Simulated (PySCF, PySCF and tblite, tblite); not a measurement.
# C₄H₅NO: telling isomers apart by computed NMR, part 3 of 4

PySCF and tblite. Atoms count from 0. Earlier steps stand in the parts before.

## 14. Single-point energy, isomer B, conformer 2: B3LYP/def2-SVP in dichloromethane

The job: settings as JSON, then the geometry in Å.

```
{"job": {"xc": "B3LYP", "basis": "def2-SVP", "solvent": "dichloromethane", "kind": "sp"}, "charge": 0, "multiplicity": 1}
C     -2.038378     0.080493    -0.046339
O     -0.848407    -0.625555     0.229507
C      0.300849     0.023572    -0.009132
C      1.493562    -0.542949     0.213318
C      2.689279     0.141823    -0.038109
N      3.676990     0.691286    -0.239456
H     -2.856380    -0.592548     0.202142
H     -2.100261     0.354139    -1.103961
H     -2.112625     0.985150     0.564693
H      0.228622     1.036909    -0.394674
H      1.572172    -1.549649     0.596047
```

Output:

```text
coarse grid: 9592 points
cycle   1  E = -285.0276763444  dE =  8.108e-01  |g| = 5.923e-01  |ddm| = 3.639e+00
cycle   2  E = -284.8681465450  dE =  1.595e-01  |g| = 1.054e+00  |ddm| = 1.406e+00
cycle   3  E = -285.0943989598  dE = -2.263e-01  |g| = 1.612e-01  |ddm| = 9.195e-01
cycle   4  E = -285.0999001073  dE = -5.501e-03  |g| = 6.250e-02  |ddm| = 1.628e-01
cycle   5  E = -285.1007144181  dE = -8.143e-04  |g| = 1.451e-02  |ddm| = 5.047e-02
cycle   6  E = -285.1007565010  dE = -4.208e-05  |g| = 5.214e-03  |ddm| = 1.569e-02
cycle   7  E = -285.1007620476  dE = -5.547e-06  |g| = 1.612e-03  |ddm| = 5.755e-03
final grid: 93896 points
cycle   8  E = -285.1571734406  dE = -2.335e-05  |g| = 5.913e-03  |ddm| = 2.140e-02
cycle   9  E = -285.1571610880  dE =  1.235e-05  |g| = 9.763e-03  |ddm| = 1.285e-02
cycle  10  E = -285.1571809100  dE = -1.982e-05  |g| = 1.066e-03  |ddm| = 8.817e-03
cycle  11  E = -285.1571811806  dE = -2.706e-07  |g| = 1.274e-04  |ddm| = 1.116e-03
cycle  12  E = -285.1571811816  dE = -9.946e-10  |g| = 1.130e-04  |ddm| = 1.858e-04
cycle  13  E = -285.1571811843  dE = -2.663e-09  |g| = 3.898e-05  |ddm| = 9.786e-05
cycle  14  E = -285.1571811846  dE = -3.399e-10  |g| = 3.647e-06  |ddm| = 3.227e-05
converged SCF energy = -285.1571811846
```

Wall time 5.3 s (1 thread of Arm Neoverse N1, shared host).

In short: HOMO -6.79 eV, LUMO -0.95 eV; dipole 6.70 D.

## 15. Couplings, isomer B, conformer 1: B3LYP/6-31G*+pcJ-1

The job: settings as JSON, then the geometry in Å.

```
{"job": {"xc": "B3LYP", "basis": {"default": "6-31G*", "H": "pcJ-1"}, "nuclei": ["H", "F", "P", "Si", "B"], "kind": "j"}, "charge": 0, "multiplicity": 1}
C     -1.758669     0.388008    -0.054172
O     -0.684858     1.121178     0.496651
C      0.544176     0.605658     0.402152
C      0.919373    -0.550211    -0.162058
C      2.266076    -0.943327    -0.172221
N      3.360931    -1.286683    -0.192841
H     -2.652616     0.980727     0.128654
H     -1.860516    -0.586825     0.431724
H     -1.628062     0.245894    -1.130971
H      1.270854     1.263225     0.862870
H      0.228737    -1.234972    -0.631994
```

Output:

```text
coarse grid: 9592 points
cycle   1  E = -285.3265677381  dE =  8.838e-01  |g| = 6.104e-01  |ddm| = 3.329e+00
cycle   2  E = -285.1026331172  dE =  2.239e-01  |g| = 1.184e+00  |ddm| = 1.729e+00
cycle   3  E = -285.3994402255  dE = -2.968e-01  |g| = 2.106e-01  |ddm| = 1.243e+00
cycle   4  E = -285.4089003551  dE = -9.460e-03  |g| = 7.142e-02  |ddm| = 2.063e-01
cycle   5  E = -285.4099070043  dE = -1.007e-03  |g| = 1.912e-02  |ddm| = 6.762e-02
cycle   6  E = -285.4099816070  dE = -7.460e-05  |g| = 6.333e-03  |ddm| = 2.000e-02
cycle   7  E = -285.4099899917  dE = -8.385e-06  |g| = 2.190e-03  |ddm| = 7.184e-03
final grid: 93896 points
cycle   8  E = -285.3621119085  dE = -2.496e-05  |g| = 7.279e-03  |ddm| = 2.733e-02
cycle   9  E = -285.3620893268  dE =  2.258e-05  |g| = 1.239e-02  |ddm| = 1.651e-02
cycle  10  E = -285.3621239654  dE = -3.464e-05  |g| = 1.731e-03  |ddm| = 1.119e-02
cycle  11  E = -285.3621246952  dE = -7.298e-07  |g| = 2.044e-04  |ddm| = 1.695e-03
cycle  12  E = -285.3621247038  dE = -8.583e-09  |g| = 9.071e-05  |ddm| = 2.802e-04
cycle  13  E = -285.3621247048  dE = -9.628e-10  |g| = 6.938e-05  |ddm| = 1.140e-04
cycle  14  E = -285.3621247058  dE = -1.083e-09  |g| = 6.889e-06  |ddm| = 6.233e-05
cycle  15  E = -285.3621247059  dE = -9.720e-12  |g| = 3.088e-06  |ddm| = 7.838e-06
converged SCF energy = -285.3621247059

Indirect spin-spin couplings (Hz)
  i      j    bonds     total        FC       PSO       DSO        SD
  6 H    7 H    2    -12.758   -12.126     2.050    -2.682         -
  6 H    8 H    2    -12.758   -12.127     2.050    -2.681         -
  6 H    9 H    4     -0.888    -0.245     1.451    -2.093         -
  6 H   10 H    5     -0.528    -0.126     0.861    -1.263         -
  7 H    8 H    2    -10.638   -10.098     1.967    -2.507         -
  7 H    9 H    4     -1.504    -0.792     1.287    -1.999         -
  8 H    9 H    4     -1.505    -0.791     1.289    -2.002         -
  9 H   10 H    3     13.400    14.772     1.843    -3.214         -
```

It took 12 s on 1 thread of Arm Neoverse N1, shared host.

This run: HOMO -6.87 eV, LUMO -0.73 eV; dipole 5.11 D.

## 16. Couplings, isomer B, conformer 2: B3LYP/6-31G*+pcJ-1

The job: settings as JSON, then the geometry in Å.

```
{"job": {"xc": "B3LYP", "basis": {"default": "6-31G*", "H": "pcJ-1"}, "nuclei": ["H", "F", "P", "Si", "B"], "kind": "j"}, "charge": 0, "multiplicity": 1}
C     -2.038378     0.080493    -0.046339
O     -0.848407    -0.625555     0.229507
C      0.300849     0.023572    -0.009132
C      1.493562    -0.542949     0.213318
C      2.689279     0.141823    -0.038109
N      3.676990     0.691286    -0.239456
H     -2.856380    -0.592548     0.202142
H     -2.100261     0.354139    -1.103961
H     -2.112625     0.985150     0.564693
H      0.228622     1.036909    -0.394674
H      1.572172    -1.549649     0.596047
```

Output:

```text
coarse grid: 9592 points
cycle   1  E = -285.3213180491  dE =  8.795e-01  |g| = 6.218e-01  |ddm| = 3.317e+00
cycle   2  E = -285.1011306694  dE =  2.202e-01  |g| = 1.182e+00  |ddm| = 1.672e+00
cycle   3  E = -285.3968263892  dE = -2.957e-01  |g| = 2.164e-01  |ddm| = 1.186e+00
cycle   4  E = -285.4066401022  dE = -9.814e-03  |g| = 7.657e-02  |ddm| = 2.150e-01
cycle   5  E = -285.4078215713  dE = -1.181e-03  |g| = 1.827e-02  |ddm| = 7.103e-02
cycle   6  E = -285.4078928908  dE = -7.132e-05  |g| = 5.240e-03  |ddm| = 1.790e-02
cycle   7  E = -285.4078983787  dE = -5.488e-06  |g| = 2.078e-03  |ddm| = 5.881e-03
final grid: 93896 points
cycle   8  E = -285.3600829230  dE = -1.808e-05  |g| = 6.840e-03  |ddm| = 1.705e-02
cycle   9  E = -285.3600625780  dE =  2.034e-05  |g| = 1.169e-02  |ddm| = 1.556e-02
cycle  10  E = -285.3600935909  dE = -3.101e-05  |g| = 1.616e-03  |ddm| = 1.054e-02
cycle  11  E = -285.3600942309  dE = -6.400e-07  |g| = 2.123e-04  |ddm| = 1.534e-03
cycle  12  E = -285.3600942352  dE = -4.240e-09  |g| = 1.691e-04  |ddm| = 2.764e-04
cycle  13  E = -285.3600942408  dE = -5.644e-09  |g| = 6.339e-05  |ddm| = 1.765e-04
cycle  14  E = -285.3600942418  dE = -9.625e-10  |g| = 7.639e-06  |ddm| = 6.368e-05
converged SCF energy = -285.3600942418

Indirect spin-spin couplings (Hz)
  i      j    bonds     total        FC       PSO       DSO        SD
  6 H    7 H    2    -12.968   -12.312     2.097    -2.752         -
  6 H    8 H    2    -12.968   -12.312     2.097    -2.752         -
  6 H    9 H    4     -1.043    -0.393     1.420    -2.070         -
  6 H   10 H    5     -0.325    -0.024     0.669    -0.970         -
  7 H    8 H    2     -9.760    -9.175     2.052    -2.637         -
  7 H    9 H    4      0.284    -0.045    -0.556     0.884         -
  7 H   10 H    5     -0.723    -0.324     0.850    -1.249         -
  8 H    9 H    4      0.281    -0.045    -0.551     0.876         -
  8 H   10 H    5     -0.724    -0.326     0.850    -1.248         -
  9 H   10 H    3     12.167    13.577     1.812    -3.222         -
```

Wall time 12 s (1 thread of Arm Neoverse N1, shared host).

In short: HOMO -6.70 eV, LUMO -0.86 eV; dipole 5.45 D.

## 17. The ensemble, isomer B: properties at KT2/pcSseg-1 in dichloromethane

The job: settings as JSON, then the geometry in Å.

```
{"job": {"study": "conf", "smiles": "CO/C=C/C#N", "search": {"seed": 8772, "n_embed": 60, "ff_keep": 14, "window": 2.5, "nmax": 6, "temps": [250, 298.15, 350], "t_ref": 298.15, "order": 0.001}, "level": {"nmr": {"xc": "KT2", "basis": "pcSseg-1", "solvent": "dichloromethane"}, "sp": {"xc": "B3LYP", "basis": "def2-SVP", "solvent": "dichloromethane"}, "j": {"xc": "B3LYP", "basis": {"default": "6-31G*", "H": "pcJ-1"}, "nuclei": ["H", "F", "P", "Si", "B"]}}, "kind": "conf"}, "charge": 0, "multiplicity": 1}
C     -1.758669     0.388008    -0.054172
O     -0.684858     1.121178     0.496651
C      0.544176     0.605658     0.402152
C      0.919373    -0.550211    -0.162058
C      2.266076    -0.943327    -0.172221
N      3.360931    -1.286683    -0.192841
H     -2.652616     0.980727     0.128654
H     -1.860516    -0.586825     0.431724
H     -1.628062     0.245894    -1.130971
H      1.270854     1.263225     0.862870
H      0.228737    -1.234972    -0.631994
```

Output:

```text
conformer  sym    E(xTB)   E(DFT)   G(298.15 K)  weight  dipole/D
    1     Cs      0.000    0.000    0.000   0.8450    6.241
    2     Cs      1.496    1.722    1.005   0.1550    6.700

mean shielding (ppm) by class
class atoms           250 K   298.15 K      350 K
  0 C  0            127.909     127.65    127.393
  1 O  1             171.11    171.861    172.611
  2 C  2             18.941       18.8      18.66
  3 C  3            117.644    117.455    117.267
  4 C  4             69.736     69.737     69.739
  5 N  5             -8.228     -8.295     -8.363
  6 H  6,7,8         27.568     27.559     27.551
  7 H  9             24.108     24.117     24.126
  8 H  10            27.002     26.989     26.976
```

Wall time 60 s (1 thread of Arm Neoverse N1, shared host). This counts the runs that the step sums up.

The search (ETKDG, MMFF94s, GFN2-xTB) embedded 60 structures, kept 2 distinct ones after the force field and 2 after xTB; 2 were carried on (window 2.5 kcal/mol at the search's own energies). Energies: B3LYP/def2-SVP in dichloromethane with D3(BJ).

Conformer by conformer (298 K):

```
no.  group  mirror pair  ΔE xTB  ΔE DFT    ΔG  weight (%)  μ (D)  C0–O1–C2–C3 (°)      A, B, C (GHz)
  1     Cs           no    0.00    0.00  0.00        84.5   6.24                0  18.17, 1.64, 1.52
  2     Cs           no    1.50    1.72  1.00        15.5   6.70             -180  23.67, 1.46, 1.39
```

Energies in kcal/mol. ΔG holds xTB vibrations and rotation, symmetry numbers and mirror pairs.

Weights (%) by temperature:

```
no.  250 K  298 K  350 K
  1   89.5   84.5   79.5
  2   10.5   15.5   20.5
```

Other ways of weighting, at the same temperature:

```
                      scheme    1   2  mean μ (D)
             DFT free energy   84  16        6.31
DFT energy, symmetry counted   95   5        6.26
            DFT energy alone   95   5        6.26
xTB energy, symmetry counted   93   7        6.28
             xTB free energy   79  21        6.34
       lowest conformer only  100   0        6.24
               equal weights   50  50        6.47
```

Shifts against references run at the same level (¹³C TMS 186.3, ¹H TMS 31.60 ppm of shielding), by class of atoms, at 298 K:

```
     atoms                                                  environment      no. 1      no. 2    average
        C2                                 alkene carbon bearing oxygen      167.1      169.9      167.5
        C4                                               nitrile carbon      116.6      116.6      116.6
        C3                β carbon of an enol-ether or enamine type C=C       68.3       72.1       68.9
        C0                                    methyl carbon bonded to O       57.9       63.0       58.7
        H9                  hydrogen on an alkene carbon bearing oxygen       7.51       7.33       7.48
       H10  hydrogen on a β carbon of an enol-ether or enamine type C=C       4.57       4.83       4.61
H6, H7, H8                      hydrogen on a methyl carbon bonded to O       4.01       4.19       4.04
        O1                                                 ether oxygen  169.5 (σ)  184.5 (σ)  171.9 (σ)
        N5                                             nitrile nitrogen   -8.1 (σ)   -9.4 (σ)   -8.3 (σ)
```

Couplings (Hz, B3LYP/6-31G*+pcJ-1; one pair named for each class), from conformers that hold 100 % of the weight:

```
  pair  bonds  no. 1  no. 2  average
 H6–H7      2  -12.1  -11.9    -12.0
H9–H10      3   13.4   12.2     13.2
 H6–H9      4   -1.3   -0.2     -1.1
```

Effective distances for nuclear Overhauser effects, ⟨r⁻⁶⟩^(−1/6) over all pairs of two classes (Å): H6···H10 2.65; H9···H10 3.09; H6···H9 3.34.

## 18. Shieldings, isomer B, conformer 1: HCTH407/pcSseg-1 in cyclohexane

The job: settings as JSON, then the geometry in Å.

```
{"job": {"xc": "HCTH407", "basis": "pcSseg-1", "solvent": "cyclohexane", "kind": "nmr", "pop": false}, "charge": 0, "multiplicity": 1}
C     -1.770743     0.386083    -0.057205
O     -0.680961     1.109185     0.490580
C      0.557997     0.610378     0.407013
C      0.927164    -0.549227    -0.159736
C      2.280187    -0.958133    -0.177984
N      3.382684    -1.291064    -0.192556
H     -2.662710     0.985358     0.129976
H     -1.877863    -0.590767     0.427732
H     -1.645537     0.243666    -1.136511
H      1.279928     1.277364     0.871571
H      0.215278    -1.220173    -0.625084
```

Output:

```text
coarse grid: 9592 points
cycle   1  E = -285.1562099129  dE =  7.090e-01  |g| = 6.496e-01  |ddm| = 3.095e+00
cycle   2  E = -284.8350573663  dE =  3.212e-01  |g| = 1.384e+00  |ddm| = 1.940e+00
cycle   3  E = -285.2173369021  dE = -3.823e-01  |g| = 3.412e-01  |ddm| = 1.465e+00
cycle   4  E = -285.2436494372  dE = -2.631e-02  |g| = 1.022e-01  |ddm| = 2.888e-01
cycle   5  E = -285.2456941691  dE = -2.045e-03  |g| = 3.413e-02  |ddm| = 8.796e-02
cycle   6  E = -285.2458946703  dE = -2.005e-04  |g| = 1.400e-02  |ddm| = 3.253e-02
cycle   7  E = -285.2459343595  dE = -3.969e-05  |g| = 5.829e-03  |ddm| = 1.551e-02
cycle   8  E = -285.2459429059  dE = -8.546e-06  |g| = 1.175e-03  |ddm| = 5.624e-03
final grid: 93896 points
cycle   9  E = -285.2928962515  dE = -8.126e-05  |g| = 9.979e-03  |ddm| = 4.990e-02
cycle  10  E = -285.2928438675  dE =  5.238e-05  |g| = 1.918e-02  |ddm| = 1.787e-02
cycle  11  E = -285.2929131516  dE = -6.928e-05  |g| = 4.047e-03  |ddm| = 1.367e-02
cycle  12  E = -285.2929167883  dE = -3.637e-06  |g| = 7.753e-04  |ddm| = 3.213e-03
cycle  13  E = -285.2929168703  dE = -8.200e-08  |g| = 4.462e-04  |ddm| = 8.610e-04
cycle  14  E = -285.2929169102  dE = -3.988e-08  |g| = 1.514e-04  |ddm| = 4.296e-04
cycle  15  E = -285.2929169159  dE = -5.795e-09  |g| = 3.971e-05  |ddm| = 1.586e-04
cycle  16  E = -285.2929169164  dE = -4.109e-10  |g| = 4.598e-06  |ddm| = 3.357e-05
converged SCF energy = -285.2929169164

GIAO shielding tensors (ppm)
atom      isotropic    diamagn.    paramagn.     s11        s22        s33       span
  0 C      125.991     246.763    -120.771     94.201    106.778    176.995     82.795
  1 O      167.729     393.480    -225.751     21.819    174.634    306.735    284.916
  2 C       16.216     249.702    -233.486    -88.776     37.354    100.070    188.846
  3 C      110.181     258.071    -147.890     38.290    126.028    166.225    127.935
  4 C       64.515     257.815    -193.300    -44.455    -42.821    280.820    325.275
  5 N      -29.537     342.395    -371.932   -189.559   -137.820    238.769    428.329
  6 H       27.236      27.778      -0.542     23.737     25.882     32.090      8.353
  7 H       27.912      30.075      -2.162     25.080     25.840     32.816      7.736
  8 H       27.911      30.074      -2.163     25.074     25.850     32.809      7.735
  9 H       24.133      29.640      -5.507     21.592     23.557     27.251      5.658
 10 H       27.177      32.319      -5.142     23.490     27.439     30.602      7.112
```

Run time: 12 s. Hardware: 1 thread of Arm Neoverse N1, shared host.

This run: HOMO -6.31 eV, LUMO -1.85 eV; dipole 5.92 D.

## 19. Single-point energy, isomer B, conformer 1: OLYP/def2-SVPD in cyclohexane

The job, as its differences from that of step 18:

```diff
@@ -1,2 +1,2 @@
-{"job": {"xc": "HCTH407", "basis": "pcSseg-1", "solvent": "cyclohexane", "kind": "nmr", "pop": false}, "charge": 0, "multiplicity": 1}
+{"job": {"xc": "OLYP", "basis": "def2-SVPD", "solvent": "cyclohexane", "kind": "sp"}, "charge": 0, "multiplicity": 1}
 C     -1.770743     0.386083    -0.057205
```

Output:

```text
coarse grid: 9592 points
cycle   1  E = -284.9634003221  dE =  6.654e-01  |g| = 5.850e-01  |ddm| = 5.549e+00
cycle   2  E = -284.6637311296  dE =  2.997e-01  |g| = 1.299e+00  |ddm| = 2.683e+00
cycle   3  E = -285.0170084175  dE = -3.533e-01  |g| = 3.113e-01  |ddm| = 2.036e+00
cycle   4  E = -285.0389939913  dE = -2.199e-02  |g| = 9.610e-02  |ddm| = 4.345e-01
cycle   5  E = -285.0407965123  dE = -1.803e-03  |g| = 3.225e-02  |ddm| = 1.339e-01
cycle   6  E = -285.0409928075  dE = -1.963e-04  |g| = 1.268e-02  |ddm| = 5.481e-02
cycle   7  E = -285.0410257625  dE = -3.295e-05  |g| = 5.528e-03  |ddm| = 2.091e-02
cycle   8  E = -285.0410337348  dE = -7.972e-06  |g| = 9.692e-04  |ddm| = 9.161e-03
final grid: 93896 points
cycle   9  E = -285.0817242381  dE = -5.303e-06  |g| = 2.139e-02  |ddm| = 2.524e-01
cycle  10  E = -285.0813659709  dE =  3.583e-04  |g| = 4.784e-02  |ddm| = 6.243e-02
cycle  11  E = -285.0818016874  dE = -4.357e-04  |g| = 6.247e-03  |ddm| = 4.870e-02
cycle  12  E = -285.0818120228  dE = -1.034e-05  |g| = 1.124e-03  |ddm| = 8.540e-03
cycle  13  E = -285.0818122552  dE = -2.324e-07  |g| = 5.352e-04  |ddm| = 1.732e-03
cycle  14  E = -285.0818123028  dE = -4.760e-08  |g| = 2.707e-04  |ddm| = 9.516e-04
cycle  15  E = -285.0818123219  dE = -1.917e-08  |g| = 4.217e-05  |ddm| = 4.053e-04
cycle  16  E = -285.0818123223  dE = -4.150e-10  |g| = 1.120e-05  |ddm| = 7.801e-05
converged SCF energy = -285.0818123223
```

Run time: 10 s. Hardware: 1 thread of Arm Neoverse N1, shared host.

Key values: HOMO -6.08 eV, LUMO -1.66 eV; dipole 5.93 D.

[end of part 3 of 4]
